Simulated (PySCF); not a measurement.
One of the candidates below gave these computed data.

All candidates are C4H5NO.

* 13C NMR: chemical shifts (computed TMS as zero) by class: 195.5 (1 C), 112.0 (1 C), 32.0 (1 C), 30.2 (1 C) ppm [GIAO KT2/pcSseg-2]
* UV, first state: lowest singlet excitation: 4.54 eV (273 nm, f = 0.000) [TDDFT CAM-B3LYP/def2-SVPD]
* UV, strongest line: among the 10 lowest singlet transitions: S7 at 8.38 eV (148 nm, f = 0.051) [TDDFT CAM-B3LYP/def2-SVPD]
* NMR, other nuclei: isotropic shieldings of nuclei other than C and H, by class: -28 (1 N), -297 (1 O) ppm [GIAO KT2/pcSseg-2]
* 1H NMR: chemical shifts (computed TMS as zero) by class: 3.10 (2 H), 2.45 (3 H) ppm [GIAO KT2/pcSseg-2]
* Rotational structure: rotational constants A, B, C: 8.004, 2.353, 1.897 GHz [PBE0-D3(BJ)/def2-SVP]
* Triplet: lowest triplet excitation (Tamm–Dancoff): 3.98 eV [TDA CAM-B3LYP/def2-SVPD]

Gas-phase values; electronic properties from PySCF, density fitting. Levels stand in brackets. The structure is a single PBE0-D3(BJ)/def2-SVP conformer in the gas phase; no vibrational or solvent corrections. Each NMR value is the plain mean over a class of atoms that symmetry, rotation or inversion makes alike.

Question: Which candidate is it?
A. `C[C@H](C#N)C=O`
B. `N#CC[C@@H]1CO1`
C. `C[C@@]1(C#N)CO1`
D. `CC(=O)CC#N`
E. `Cc1ncco1`

Answer: D. It is `CC(=O)CC#N`. Numbering: `[CH3:1][C:2](=[O:3])[CH2:4][C:5]#[N:6]`. Its formula, C4H5NO, gives 3 degrees of unsaturation: 0 rings and 3 π bonds in the structure found. 4 carbons fall into 4 classes; from least to most shielded: ketone carbonyl carbon [C2] (195.5 ppm), nitrile carbon [C5] (112.0 ppm), sp3 carbon next to a carbonyl [C4] (32.0 ppm), methyl carbon next to a carbonyl [C1] (30.2 ppm). Hydrogen classes from least to most shielded: 2 H on an sp3 carbon next to a carbonyl, C4 (3.10 ppm), 3 H on a methyl carbon next to a carbonyl, C1 (2.45 ppm, a mean of values up to 1.0 ppm apart in this geometry). The other shieldings belong to: -28 ppm, nitrile nitrogen [N6]; -297 ppm, ketone oxygen [O3]. The optimised geometry has point group C1 and is an asymmetric top.

The others, at the same levels:
- `N#CC[C@@H]1CO1` fails: its computed 13C shifts are 111.0 (1 C), 49.2 (1 C), 48.0 (1 C), 24.8 (1 C) ppm, 1H shifts are 3.04 (1 H), 2.90 (1 H), 2.68 (1 H), 2.28 (1 H), 1.61 (1 H) ppm and lowest singlet excitation is 7.61 eV (163 nm, f = 0.000) (against 4.54 eV).
- `C[C@H](C#N)C=O` fails: its computed 13C shifts are 191.0 (1 C), 113.2 (1 C), 42.8 (1 C), 16.5 (1 C) ppm, 1H shifts are 9.66 (1 H), 3.09 (1 H), 1.30 (3 H) ppm and lowest singlet excitation is 4.28 eV (290 nm, f = 0.000) (against 4.54 eV).
- `Cc1ncco1` fails: its computed lowest singlet excitation is 6.40 eV (194 nm, f = 0.217) (against 4.54 eV), lowest triplet excitation (Tamm–Dancoff) is 4.20 eV (against 3.98 eV) and rotational constant A is 9.213 GHz (against 8.004 GHz).
- `C[C@@]1(C#N)CO1` fails: its computed 13C shifts are 116.5 (1 C), 55.6 (1 C), 44.9 (1 C), 23.1 (1 C) ppm, 1H shifts are 2.97 (1 H), 2.50 (1 H), 1.45 (3 H) ppm and lowest singlet excitation is 7.25 eV (171 nm, f = 0.010) (against 4.54 eV).

Each candidate is one conformer, not necessarily the lowest. Dipoles, sizes and rotational constants follow the conformer. The torsions of the flexible species, by atom-mapped SMILES:
- `[CH3:1][C:2](=[O:3])[CH2:4][C:5]#[N:6]`: C1–C2–C4–C5 -25°
- `[N:1]#[C:2][CH2:3][C@@H:4]1[CH2:5][O:6]1`: C2–C3–C4–C5 -96°
- `[CH3:1][C@H:2]([C:3]#[N:4])[CH:5]=[O:6]`: C1–C2–C5–O6 -95°

Wall times with 11 atoms in the input: PBE0-D3(BJ)/def2-SVP geometry optimisation (2 runs), 33 s each; KT2/pcSseg-2 NMR shielding (4 runs), 47 to 73 s each; TDDFT CAM-B3LYP/def2-SVPD (5 runs), 31 s to 3.1 min each. They ran on one thread of Arm Neoverse V1 (where recorded). This isn't a like-for-like benchmark. Some hosts were shared with other jobs, which can slow a run.
